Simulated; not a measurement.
Input for the program: R-CCSD(T)/aug-cc-pVDZ on C2H6O (SMILES CCO) with ghost functions, monomers drawn apart or pushed together.

Input:
```yaml
crystal:
  periodic: [false, false, false]
  atoms:
    - {symbol: C, position_ang: [-1.29973330, 0.33070825, 4.26661730]}
    - {symbol: C, position_ang: [-0.26544594, -0.77578602, 4.18512552]}
    - {symbol: O, position_ang: [0.91212484, -0.37866524, 3.46539002]}
    - {symbol: H, position_ang: [-2.19077798, -0.02148585, 4.79110896]}
    - {symbol: H, position_ang: [-1.58925637, 0.65746779, 3.26755982]}
    - {symbol: H, position_ang: [-0.91032444, 1.19149079, 4.81748699]}
    - {symbol: H, position_ang: [0.01646708, -1.12633549, 5.18358194]}
    - {symbol: H, position_ang: [-0.65776079, -1.62853583, 3.63132643]}
    - {symbol: H, position_ang: [1.29148031, 0.39514188, 3.89736698]}
basis:
  gaussian:
    orbitals: aug-cc-pVDZ
    ghost_atoms:
      - {symbol: O, position_ang: [-0.21921492, 0.30778628, 0.17249084]}
      - {symbol: H, position_ang: [0.30394542, 0.10224478, 0.96662942]}
      - {symbol: H, position_ang: [0.12508768, -0.26414696, -0.51973432]}
magnetization: {spin_polarized: false}
correlation: {method: ccsd_t, electrons: outside_noble_gas}
scf: {lower_state_search: off}
```

Give the final energy of this run.

-154.6656 hartree (reference determinant -154.1052, T1 diagnostic 0.011).

How many basis functions does it have, and what does it roughly cost on one machine?

164 functions; very roughly 40 core-seconds.
